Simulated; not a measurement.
Spinel ZnGa₂O₄, treated with revPBE (PAW).

Run with plane-wave cutoff 520 eV, 8×8×8 k mesh, Fermi–Dirac smearing 0.01 eV, scalar-relativistic PAW data made under PBE.

The cell is scaled about its equilibrium volume:

Shape and atoms are relaxed at each volume.

```tsv
V (Å³/atom)	P (GPa)	direct gap at Γ (eV)	smallest gap on the k mesh (eV)
10.551	7.12	2.716	2.538
10.771	3.37	2.575	2.401
10.991	0.01	2.439	2.268
11.211	-3.00	2.307	2.139
11.431	-5.69	2.179	2.015
```

The fundamental gap (2.27 eV at the equilibrium volume, with added k points) lies elsewhere than Γ–Γ.

Note: the bulk modulus comes from volumes at which shape and atoms were relaxed.

Spin–orbit coupling is not included.
